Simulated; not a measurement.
CuCl (zinc blende, F-43m), plane-wave PAW LDA, all energies at zero smearing, with the estimated change up to a 700 eV cutoff added, with one set of potentials and settings (totals compare only within such a set). Cell of 2 atoms (1 Cu, 1 Cl): -7600.571 eV.

| element | reference phase | E (eV/atom) |
|---|---|---|
| Cu | Fm-3m, 1 atoms in the cell | -6555.7242 |
| Cl | Cmce, 4 atoms in the cell | -1044.0601 |

Formation energy per atom, worked out: (-7600.571 − 1×(-6555.7242) − 1×(-1044.0601))/2 = -0.393 eV/atom (-38 kJ per mol of atoms), at 0 K, without zero-point energy or fitted corrections.

Measured, for comparison: ΔH_f (eV/atom) -0.71 [room temperature; 298 K; as given in CRC Handbook of Chemistry and Physics, Standard Thermodynamic Properties of Chemical Substances] against -0.39. The calculation is for a static lattice.

The LDA relaxation kept the symmetry of its start; phonons on a q-mesh show no instability. No spin polarisation was allowed. The references are the lowest solids computed at this level, not always the standard phases (solids in place of the gases).

Potentials: the later of the program's two PAW sets.
